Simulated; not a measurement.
Input (CCSD(T)/aug-cc-pVDZ):

Input:
```yaml
crystal:
  periodic: [false, false, false]
  atoms:
    - {symbol: C, position_ang: [-1.13583782, -0.06819410, 0.13933741]}
    - {symbol: C, position_ang: [0.18743589, 0.02668367, -0.49722896]}
    - {symbol: C, position_ang: [1.40526575, 0.07811656, 0.01980987]}
    - {symbol: H, position_ang: [-1.65962688, -0.97673083, -0.16819266]}
    - {symbol: H, position_ang: [-1.75888267, 0.79420336, -0.11057147]}
    - {symbol: H, position_ang: [-1.02518812, -0.09763495, 1.23477511]}
    - {symbol: H, position_ang: [1.70251468, 0.06052563, 1.07247911]}
basis:
  gaussian:
    orbitals: aug-cc-pVDZ
magnetization: {spin_polarized: true, initial_magnetization: 2}
correlation: {method: ccsd_t, electrons: outside_noble_gas}
output: {forces: true}
```

End of the output:

```
densities: 1.53 GiB planned
second order -9.86693911 eV of doubles, -0.00000000 eV of singles
coupled cluster: 0.95 GiB planned
cycle   1  -11.03027573 eV  change   -3.9e-1 eV  update   2.5e-2
cycle   2  -11.05071861 eV  change   -2.0e-2 eV  update   7.2e-3
cycle   3  -11.05453867 eV  change   -3.8e-3 eV  update   3.7e-3
cycle   4  -11.05587589 eV  change   -1.3e-3 eV  update   1.4e-3
cycle   5  -11.05661354 eV  change   -7.4e-4 eV  update   6.1e-4
cycle   6  -11.05699021 eV  change   -3.8e-4 eV  update   2.8e-4
cycle   7  -11.05721533 eV  change   -2.3e-4 eV  update   1.4e-4
cycle   8  -11.05735076 eV  change   -1.4e-4 eV  update   7.7e-5
cycle   9  -11.05738532 eV  change   -3.5e-5 eV  update   3.8e-5
cycle  10  -11.05740127 eV  change   -1.6e-5 eV  update   1.7e-5
cycle  11  -11.05741019 eV  change   -8.9e-6 eV  update   7.1e-6
cycle  12  -11.05741120 eV  change   -1.0e-6 eV  update   2.7e-6
cycle  13  -11.05741138 eV  change   -1.8e-7 eV  update   9.8e-7
cycle  14  -11.05741127 eV  change    1.2e-7 eV  update   4.2e-7
cycle  15  -11.05741118 eV  change    9.2e-8 eV  update   1.9e-7
coupled cluster: 0.95 GiB planned
perturbative correction -0.41981600 eV, -0.0154279535 hartree
the calculation of the forces begins
Total energy: -3162.05669051 eV, -116.2034400572 hartree
Atom 0 at    -1.135838    -0.068194     0.139337 Å, force    -0.384977    -0.029628     0.247459 eV/Å
Atom 1 at     0.187436     0.026684    -0.497229 Å, force    -1.098340    -0.022202    -1.209603 eV/Å
Atom 2 at     1.405266     0.078117     0.019810 Å, force     1.765671     0.088227     0.329900 eV/Å
Atom 3 at    -1.659627    -0.976731    -0.168193 Å, force    -0.200447    -0.362314    -0.134149 eV/Å
Atom 4 at    -1.758883     0.794203    -0.110571 Å, force    -0.240124     0.345601    -0.111116 eV/Å
Atom 5 at    -1.025188    -0.097635     1.234775 Å, force     0.055317    -0.010038     0.403806 eV/Å
Atom 6 at     1.702515     0.060526     1.072479 Å, force     0.102901    -0.009646     0.473703 eV/Å
Dipole moment:    -0.242829    -0.020926     0.224860 e Å
```
